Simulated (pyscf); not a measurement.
H₂N–NH–GaH₂ → H₂N–GaH–NH₂ (concerted two-bond exchange; singlet surface; N–N, Ga–H broken, Ga–N, H–N formed). Structures and frequencies: ωB97X-D3(BJ)/def2-SVP in PySCF. Correlated levels are frozen-core, on RHF or UHF. ΔMP2 is the change of the MP2 total energy from the triple- to the quadruple-zeta basis. Energies in kcal/mol from the reactant's lowest minimum found.

```json
[
 {"level": "PBE/def2-TZVP", "barrier": "64.4", "reaction energy": "-47.7"},
 {"level": "r²SCAN/def2-TZVP", "barrier": "67.0", "reaction energy": "-51.3"},
 {"level": "PBE0-D3(BJ)/def2-TZVP", "barrier": "77.3", "reaction energy": "-49.4"},
 {"level": "M06-2X/def2-TZVP", "barrier": "?", "reaction energy": "-53.8"},
 {"level": "ωB97M-D3(BJ)/def2-TZVP", "barrier": "80.2", "reaction energy": "-50.5"},
 {"level": "CCSD(T)/def2-TZVPP", "barrier": "67.8", "reaction energy": "-53.0"},
 {"level": "CCSD(T)/def2-TZVPP + ΔMP2(QZVPP)", "barrier": "?", "reaction energy": "?"}
]
```

### Question
Fill in the missing entries.

### Answer

- M06-2X/def2-TZVP, barrier: 82.3
- CCSD(T)/def2-TZVPP + ΔMP2(QZVPP), barrier: 68.0
- CCSD(T)/def2-TZVPP + ΔMP2(QZVPP), reaction energy: -53.9

On the reactant side the descent ends in a point that may be a rotor saddle (no frequency run), 4.3 kcal/mol over the lowest minimum found and 78.1 kcal/mol under the saddle at ωB97X-D3(BJ)/def2-TZVP. At ωB97X-D3(BJ)/def2-TZVP the barrier from the zero used here is 82.4 kcal/mol. At ωB97M-D3(BJ)/def2-TZVP the same reactants have a lower exit, to •HN–NH₂ + GaH₂• (no saddle counted: cutting one bond costs +69.7 kcal/mol at ωB97M-D3(BJ)/def2-TZVP, against +80.2 kcal/mol here). The CCSD(T) barrier is much lower than that, so this order may not hold at CCSD(T). One saddle was located; it need not be the lowest between these sides. A restricted solution here is unstable towards spin polarisation, so biradical character is likely and single-reference numbers are less safe. The CCSD(T) − MP2 part came from the unnamed code, without density fitting, on the same reference. The largest closed-shell T1 diagnostic is 0.066, which may signal static correlation. The frozen core leaves the outer d or s,p core shells of the metals and heavy elements correlated in the MP2 and CC values, and def2-TZVPP describes them poorly, which can shift differences by a few kcal/mol. Elements up to Kr have no core potential and no relativistic terms here.
